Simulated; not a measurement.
Surface energy of relaxed, unreconstructed slabs of hcp Tl (J/m²), each level at its own lattice constant:

| face | atoms in the slab | LDA | PBE | PBEsol |
|---|---|---|---|---|
| (0001) | 6 | 0.45 | 0.28 | 0.38 |
| (10-10) | 8 (LDA: 10) | 0.43 | 0.24 | ? |
| (11-20) | 16 | 0.49 | 0.29 | 0.41 |

Q: Estimate the withheld value from the ratio of PBEsol and PBE on the other faces.

A: Ratios: (0001) 1.357, (11-20) 1.414; mean 1.385. For the (10-10) face: 0.24 × 1.385 = 0.33 J/m². The run gives 0.35 J/m².

The lowest value belongs to the (10-10) face at every level, though under LDA its lead over (0001) is too small to be sure of.

Levels without +SOC have no spin–orbit coupling.

The program's density-functional and Hartree–Fock values are scalar-relativistic unless marked +SOC, with PAW data made under PBE.

The program is a quantum-chemistry and plane-wave code.
